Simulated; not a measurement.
The gradient vanishes at this geometry of C2H3Cl.

```xyz
6

C      0.7617     0.8252    -0.1167
Cl     2.1225    -0.2313    -0.0206
C     -0.4852     0.0234     0.0083
H     -0.5351    -0.7485    -0.7831
H     -1.3692     0.6711    -0.0488
H     -0.4948    -0.5400     0.9608
```
Charge 0, spin multiplicity 1.

**Question.** Is this stationary point a minimum or a saddle point for PBE/def2-TZVP, restricted as run? Give the evidence from the Hessian.

**Answer.** First-order saddle, 242i cm⁻¹. Vibrational wavenumbers (cm⁻¹): 242i, 396, 683, 713, 977, 1043, 1254, 1392, 1396, 2919, 2974, 3056. The lowest imaginary mode moves mainly H4, H6, H5. Stepping along it and relaxing lowers the energy by 5.46 kJ/mol: the bonds are kept (that point against this one: sorted bond angles differing by up to 9°; Cl–C–C–H torsions 3/121/131° against 58/180°), and the point group is then C1 (minimum). Another start of this set ends 237.7 kJ/mol lower than the final point (C=CCl; Cs). The multiplicity was held at 1; other spin states were not compared, and one may lie lower.
